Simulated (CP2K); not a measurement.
# CH3NOS (SMILES [H]/N=C(/O)S): PM6

What is the vertical ionisation energy of CH3NOS at PM6? 

The calculation is run with CP2K 2026.2.

3 further runs of the same task are left out: 1 that didn't finish, 2 set aside as unsound or not needed.

### 1 The structure to begin with

CH3NOS has 7 atoms, charge 0, and is taken as a singlet. SMILES: `[H]/N=C(/O)S`. Geometry: relaxed at GFN2-xTB. This is one conformer, not always the lowest.

Bond lengths: N1–C2 1.249 Å, C2–O3 1.326 Å, C2–S4 1.789 Å, N1–H5 1.009 Å, O3–H6 0.968 Å, S4–H7 1.334 Å. Angles: N1–C2–O3 121.9°, N1–C2–S4 129.2°, O3–C2–S4 108.9°, C2–N1–H5 118.4°, C2–O3–H6 109.4°, C2–S4–H7 95.5°.

### 2 A single-point energy at PM6

Input file molecule.xyz:

```xyz
7

N     -0.998700    -0.401570     0.399970
C      0.173440    -0.022940     0.190500
O      1.114980    -0.111470     1.119930
S      0.885590     0.688820    -1.288100
H     -1.673300    -0.310250    -0.344950
H      0.738450    -0.497170     1.924550
H     -0.240460     0.654570    -2.001910
```

Input file qs.inp:

```
&GLOBAL
  PROJECT_NAME qs
  RUN_TYPE ENERGY
  PRINT_LEVEL MEDIUM
&END GLOBAL
&FORCE_EVAL
  METHOD Quickstep
  &DFT
    CHARGE 0
    MULTIPLICITY 1
    &QS
      METHOD PM6
      EPS_DEFAULT 1.0E-10
      &SE
        &COULOMB
          CUTOFF [angstrom] 50
          RC_RANGE [angstrom] 0
        &END COULOMB
        &EXCHANGE
          CUTOFF [angstrom] 50
          RC_RANGE [angstrom] 0
        &END EXCHANGE
      &END SE
    &END QS
    &POISSON
      PERIODIC NONE
      POISSON_SOLVER ANALYTIC
    &END POISSON
    &SCF
      SCF_GUESS ATOMIC
      EPS_SCF 1.0E-07
      MAX_SCF 150
      ADDED_MOS 2
      &DIAGONALIZATION
        ALGORITHM STANDARD
      &END DIAGONALIZATION
      &MIXING
        METHOD DIRECT_P_MIXING
        ALPHA 0.4
      &END MIXING
    &END SCF
    &PRINT
      &MOMENTS
        PERIODIC F
        REFERENCE COM
        MAX_MOMENT 1
      &END MOMENTS
      &MO ON
        ENERGIES T
        OCCUPATION_NUMBERS T
        NDIGITS 6
        &EACH
          QS_SCF 0
        &END EACH
        ADD_LAST NUMERIC
      &END MO
      &HIRSHFELD OFF
      &END HIRSHFELD
    &END PRINT
  &END DFT
  &SUBSYS
    &CELL
      ABC [angstrom] 18.8 17.2 19.9
      PERIODIC NONE
    &END CELL
    &TOPOLOGY
      COORD_FILE_NAME molecule.xyz
      COORD_FILE_FORMAT XYZ
      &CENTER_COORDINATES
      &END CENTER_COORDINATES
    &END TOPOLOGY
  &END SUBSYS
&END FORCE_EVAL
```

The run is started by

```sh
$ OMP_NUM_THREADS=1 cp2k.psmp -i qs.inp -o qs.out
```

Standard output:

```text
CP2K| version string:                                       CP2K version 2026.2
[...]
 GLOBAL| Method name                                                        CP2K
[...]
 GLOBAL| Run type                                                         ENERGY
[...]
                             - Atoms:                                          7
[...]
                             - Spherical basis functions:                     24
[...]
 Number of electrons:                                                         24
[...]
     1 P_Mix/Diag. 0.40E+00    0.0     0.79927080       -24.4202690236 -2.44E+01
[...]
    25 DIIS/Diag.  0.88E-07    0.0     0.00000005       -29.7056353877 -7.11E-14
  *** SCF run converged in    25 steps ***
  Core-core repulsion energy [eV]:                           1445.62512063476561
  Core Hamiltonian energy [eV]:                             -1309.77393599485322
  Two-electron integral energy [eV]:                        -1888.36526375388189
  Electronic energy [eV]:                                   -2253.95656787179405
  Total energy [eV]:                                         -808.33144723702844
  Atomic reference energy [eV]:                               807.31493849049855
  Heat of formation [kcal/mol]:                               -23.44125042814227
[...]
 SE_DIPOLE| Moment [Debye]          0.87738866      -0.18011606       1.13793285
 SE_DIPOLE| Derivative [a.u.]       0.00000000       0.00000000       0.00000000
 ENERGY| Total FORCE_EVAL ( QS ) energy [hartree]            -29.705635387678733
[...]
```

It took 1.1 s on 1 thread of Intel Xeon Platinum 8259CL at 2.50GHz (Skylake/Cascade Lake), shared host; peak memory 0.19 GiB.

### 3 The doublet cation

molecule.xyz is that of step 2.

Input file mol.inp:

```
&FORCE_EVAL
  METHOD QUICKSTEP
  &DFT
    CHARGE 1
    MULTIPLICITY 2
    UKS T
    ! Quickstep
    &QS
      METHOD PM6
      EPS_DEFAULT 1.0E-10
      &SE
        &COULOMB
          CUTOFF [angstrom] 50
          RC_RANGE [angstrom] 0
        &END COULOMB
        &EXCHANGE
          CUTOFF [angstrom] 50
          RC_RANGE [angstrom] 0
        &END EXCHANGE
      &END SE
    &END QS
    ! no periodic images
    &POISSON
      PERIODIC NONE
      POISSON_SOLVER ANALYTIC
    &END POISSON
    ! self-consistent field
    &SCF
      SCF_GUESS ATOMIC
      EPS_SCF 1.0E-07
      MAX_SCF 80
      ADDED_MOS 4
      &DIAGONALIZATION
        ALGORITHM STANDARD
      &END DIAGONALIZATION
      &MIXING
        METHOD DIRECT_P_MIXING
        ALPHA 0.4
      &END MIXING
    &END SCF
    ! extra output
    &PRINT
      &MOMENTS
        PERIODIC F
        REFERENCE COM
        MAX_MOMENT 1
      &END MOMENTS
      &MO ON
        ENERGIES T
        OCCUPATION_NUMBERS T
        NDIGITS 6
        &EACH
          QS_SCF 0
        &END EACH
        ADD_LAST NUMERIC
      &END MO
      &HIRSHFELD OFF
      &END HIRSHFELD
    &END PRINT
  &END DFT
  &SUBSYS
    &CELL
      ABC [angstrom] 18.8 17.2 19.9
      PERIODIC NONE
    &END CELL
    &TOPOLOGY
      COORD_FILE_NAME molecule.xyz
      COORD_FILE_FORMAT XYZ
      &CENTER_COORDINATES
      &END CENTER_COORDINATES
    &END TOPOLOGY
  &END SUBSYS
&END FORCE_EVAL
&GLOBAL
  PROJECT mol
  RUN_TYPE ENERGY
  PRINT_LEVEL MEDIUM
&END GLOBAL
```

The run is started by

```sh
$ OMP_NUM_THREADS=1 cp2k.psmp -i mol.inp > mol.out 2>&1
```

Standard output:

```text
CP2K| version string:                                       CP2K version 2026.2
[...]
 GLOBAL| Method name                                                        CP2K
[...]
 GLOBAL| Run type                                                         ENERGY
[...]
                             - Atoms:                                          7
[...]
                             - Spherical basis functions:                     24
[...]
 Number of electrons:                                                         12
[...]
     1 P_Mix/Diag. 0.40E+00    0.0     0.60849277       -23.9919770167 -2.40E+01
[...]
    37 DIIS/Diag.  0.88E-07    0.0     0.00000007       -29.3562430165 -1.99E-13
  *** SCF run converged in    37 steps ***
  Core-core repulsion energy [eV]:                           1445.62512063476561
  Core Hamiltonian energy [eV]:                             -1267.78818370223553
  Two-electron integral energy [eV]:                        -1953.32186847919115
  Electronic energy [eV]:                                   -2244.44911794183099
  Total energy [eV]:                                         -798.82399730706538
  Atomic reference energy [eV]:                               807.31493849049855
  Heat of formation [kcal/mol]:                               195.80577081205649
[...]
 SE_DIPOLE| Moment [Debye]          0.29593199      -1.47716637       4.35104126
 SE_DIPOLE| Derivative [a.u.]       0.00000000       0.00000000       0.00000000
 ENERGY| Total FORCE_EVAL ( QS ) energy [hartree]            -29.356243016453469
[...]
```

Run time: 1.3 s. Hardware: 1 thread of Intel Xeon Platinum 8259CL at 2.50GHz (Skylake/Cascade Lake), shared host; peak memory 0.19 GiB.

### 4 Summary of results

At PM6:

| quantity | value |
| --- | --- |
| singlet CH3NOS: total energy | -29.70564 Eh |
| singlet CH3NOS: dipole moment | 1.45 D |
| singlet CH3NOS: HOMO energy | -9.88 eV |
| singlet CH3NOS: LUMO energy | -0.63 eV |
| singlet CH3NOS: HOMO–LUMO gap | 9.25 eV |
| singlet CH3NOS: heat of formation | -23.4 kcal/mol |
| doublet cation: total energy | -29.35624 Eh |
| doublet cation: HOMO energy (highest over α and β) | -15.77 eV |
| doublet cation: LUMO energy (lowest over α and β) | -9.09 eV |
| doublet cation: heat of formation | 195.8 kcal/mol |
| vertical ionisation energy (to the doublet cation) | 9.507 eV |

In words: Removing an electron at fixed nuclei costs 9.51 eV (917 kJ/mol).
